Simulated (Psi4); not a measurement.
# C4H10O (1-methoxypropane): B3LYP/6-31G(d) (spherical functions)

What is the vertical ionisation energy of C4H10O (1-methoxypropane) at B3LYP/6-31G* (spherical functions)? 

Program for the calculation: Psi4 1.11.

2 further runs of the same task are left out: 2 set aside as unsound or not needed.

## Step 1: The system as given

C4H10O has 15 atoms, charge 0, and is taken as a singlet. SMILES: `CCCOC`. Geometry: relaxed at PBE0-D4/def2-TZVP. This is one conformer, not always the lowest.

Bond lengths: C1–C2 1.519 Å, C2–C3 1.511 Å, C3–O4 1.405 Å, O4–C5 1.398 Å, C1–H6 1.094 Å, C1–H7 1.092 Å, C1–H8 1.091 Å, C2–H9 1.095 Å, C2–H10 1.095 Å, C3–H11 1.101 Å, C3–H12 1.103 Å, C5–H13 1.090 Å, C5–H14 1.100 Å, C5–H15 1.100 Å. Some angles: C1–C2–C3 113.1°, C2–C3–O4 109.3°, C3–O4–C5 112.5°, C1–C2–H9 110.3°, C1–C2–H10 110.2°, C3–C2–H9 107.9°, C3–C2–H10 108.5°, C2–C1–H6 111.0°, C2–C1–H7 111.3°, C2–C1–H8 110.8°.

## Step 2: The energy at B3LYP/6-31G(d) (spherical functions)

Contents of input.dat:

```
memory 1600 MB

molecule system {
  C     -1.590400    -0.737100    -1.038200
  C     -0.374800    -1.300100    -0.322500
  C      0.668700    -0.252100    -0.013200
  O      0.125100     0.699600     0.865900
  C      1.027900     1.722200     1.172200
  H     -1.307900    -0.284600    -1.993300
  H     -2.325800    -1.517900    -1.244000
  H     -2.072400     0.033100    -0.434200
  H      0.098500    -2.077200    -0.931700
  H     -0.676600    -1.776600     0.615800
  H      1.557900    -0.717300     0.440900
  H      0.998400     0.242400    -0.942500
  H      0.529400     2.412500     1.853400
  H      1.931600     1.331000     1.661600
  H      1.336500     2.272200     0.271500
  symmetry c1
  no_reorient
  no_com
}

set globals {
  puream               true
  e_convergence        1e-09
  d_convergence        1e-08
  scf_type             pk
  dft_radial_points    99
  dft_spherical_points 590
}

e, wfn = energy("b3lyp/6-31G*", return_wfn=True)
oeprop(wfn, "DIPOLE", "MAYER_INDICES", "WIBERG_LOWDIN_INDICES")
print_variables()
```

Launch:

```
$ psi4 input.dat output.dat -n 1
```

output.dat:

```text
[...]
  Running in c1 symmetry.
[...]
  Nuclear repulsion =  192.703048755829911
[...]
  Multiplicity = 1
[...]
  Nalpha       = 21
  Nbeta        = 21
[...]
    Number of basis functions: 90
[...]
   @RKS iter   1:  -233.27629367038500   -3.27826e-01   9.34129e-03 ADIIS/DIIS
[...]
   @RKS iter  11:  -233.65374447545341   -1.24203e-11   6.48013e-09 DIIS
[...]
    Orbital Energies [Eh]
    ---------------------
    Doubly Occupied:
       1A    -19.136782     2A    -10.216339     3A    -10.214388
       4A    -10.169462     5A    -10.157290     6A     -1.033026
       7A     -0.781485     8A     -0.698437     9A     -0.646406
      10A     -0.578494    11A     -0.489486    12A     -0.478071
      13A     -0.454994    14A     -0.425763    15A     -0.405745
      16A     -0.389024    17A     -0.349675    18A     -0.336773
      19A     -0.333609    20A     -0.309235    21A     -0.249830
[...]
  @RKS Final Energy:  -233.65374447545341
   => Energetics <=
    Nuclear Repulsion Energy =            192.7030487558299114
    One-Electron Energy =                -697.1695925910307778
    Two-Electron Energy =                 298.4134322509148660
    DFT Exchange-Correlation Energy =     -27.6006328911673968
    Empirical Dispersion Energy =           0.0000000000000000
    VV10 Nonlocal Energy =                  0.0000000000000000
    Total Energy =                       -233.6537444754534079
[...]
 Multipole Moments:
 ------------------------------------------------------------------------------------
     Multipole            Electronic (a.u.)      Nuclear  (a.u.)        Total (a.u.)
 ------------------------------------------------------------------------------------
 L = 1.  Multiply by 2.5417464519 to convert [e a0] to [Debye]
 Dipole X            :          1.4187139           -1.0227198            0.3959941
 Dipole Y            :         -3.9675672            3.9907236            0.0231564
 Dipole Z            :         -9.6122182            9.4760317           -0.1361865
 Magnitude           :                                                    0.4193976
[...]
```

It took 47 s on 1 thread of Intel Xeon at 2.70GHz, shared host; peak memory 0.98 GiB.

## Step 3: The doublet cation

Contents of job.dat:

```
memory 1600 MB

molecule {
  1 2
  C     -1.590400    -0.737100    -1.038200
  C     -0.374800    -1.300100    -0.322500
  C      0.668700    -0.252100    -0.013200
  O      0.125100     0.699600     0.865900
  C      1.027900     1.722200     1.172200
  H     -1.307900    -0.284600    -1.993300
  H     -2.325800    -1.517900    -1.244000
  H     -2.072400     0.033100    -0.434200
  H      0.098500    -2.077200    -0.931700
  H     -0.676600    -1.776600     0.615800
  H      1.557900    -0.717300     0.440900
  H      0.998400     0.242400    -0.942500
  H      0.529400     2.412500     1.853400
  H      1.931600     1.331000     1.661600
  H      1.336500     2.272200     0.271500
  symmetry c1
  no_reorient
  no_com
}

set basis 6-31G*
set reference uks
set puream true
set e_convergence 1e-09
set d_convergence 1e-08
set scf_type pk
set dft_radial_points 99
set dft_spherical_points 590
set maxiter 200

e_tot, wfn = energy('b3lyp', return_wfn=True)
oeprop(wfn, 'MAYER_INDICES', 'DIPOLE', 'QUADRUPOLE')
```

Launch:

```
$ psi4 -i job.dat -o job.out -n 1
```

job.out:

```text
[...]
  Running in c1 symmetry.
[...]
  Nuclear repulsion =  192.703048755829911
[...]
  Multiplicity = 2
[...]
  Nalpha       = 21
  Nbeta        = 20
[...]
    Number of basis functions: 90
[...]
   @UKS iter   1:  -233.03213141393005   -8.36632e-02   7.98234e-03 DIIS/ADIIS
[...]
   @UKS iter  17:  -233.30486822184048   -2.25384e-11   8.09853e-09 DIIS
[...]
   @S^2 Observed:                7.537851920E-01
[...]
    Orbital Energies [Eh]
    ---------------------
    Alpha Occupied:
       1A    -19.524166     2A    -10.469924     3A    -10.463105
       4A    -10.363201     5A    -10.328239     6A     -1.379255
       7A     -1.017975     8A     -0.932694     9A     -0.885141
      10A     -0.797482    11A     -0.776771    12A     -0.764425
      13A     -0.712021    14A     -0.660180    15A     -0.611487
      16A     -0.608690    17A     -0.601208    18A     -0.584619
      19A     -0.535066    20A     -0.522475    21A     -0.513616
    Alpha Virtual:
      22A     -0.131978    23A     -0.091711    24A     -0.072554
      25A     -0.063184    26A     -0.045253    27A     -0.035104
[...]
  @UKS Final Energy:  -233.30486822184048
   => Energetics <=
    Nuclear Repulsion Energy =            192.7030487558299114
    One-Electron Energy =                -687.0868539834959847
    Two-Electron Energy =                 288.3752316601057260
    DFT Exchange-Correlation Energy =     -27.2962946542801248
    Empirical Dispersion Energy =           0.0000000000000000
    VV10 Nonlocal Energy =                  0.0000000000000000
    Total Energy =                       -233.3048682218404792
[...]
 Multipole Moments:
 ------------------------------------------------------------------------------------
     Multipole            Electronic (a.u.)      Nuclear  (a.u.)        Total (a.u.)
 ------------------------------------------------------------------------------------
 L = 1.  Multiply by 2.5417464519 to convert [e a0] to [Debye]
 Dipole X            :          2.3675751           -1.0227198            1.3448553
 Dipole Y            :         -3.1077695            3.9907236            0.8829541
 Dipole Z            :         -8.8321050            9.4760317            0.6439266
 Magnitude           :                                                    1.7328835
 L = 2.  Multiply by 1.3450342976 to convert [e a0^2] to [Debye ang]
 Quadrupole XX       :       -182.2081551          165.2346754          -16.9734797
 Quadrupole XY       :       -107.1943261          111.0901782            3.8958521
[...]
```

Wall time 1.9 min (1 thread of Intel Xeon at 2.70GHz, shared host); peak memory 0.98 GiB.

## Step 4: Summary of results

Level: B3LYP/6-31G* (spherical functions).

```
                                          quantity          value
                      singlet C4H10O: total energy  -233.65374 Eh
                     singlet C4H10O: dipole moment         1.07 D
                       singlet C4H10O: HOMO energy       -6.80 eV
                       singlet C4H10O: LUMO energy        2.49 eV
                     singlet C4H10O: HOMO–LUMO gap        9.29 eV
                      doublet cation: total energy  -233.30487 Eh
doublet cation: HOMO energy (highest over α and β)      -13.93 eV
 doublet cation: LUMO energy (lowest over α and β)      -12.12 eV
                              doublet cation: ⟨S²⟩          0.754
vertical ionisation energy (to the doublet cation)       9.493 eV
```

The vertical ionisation energy comes to 9.49 eV (219 kcal/mol). The negative HOMO energy of the first species, 6.80 eV, lies 2.70 eV below that difference.
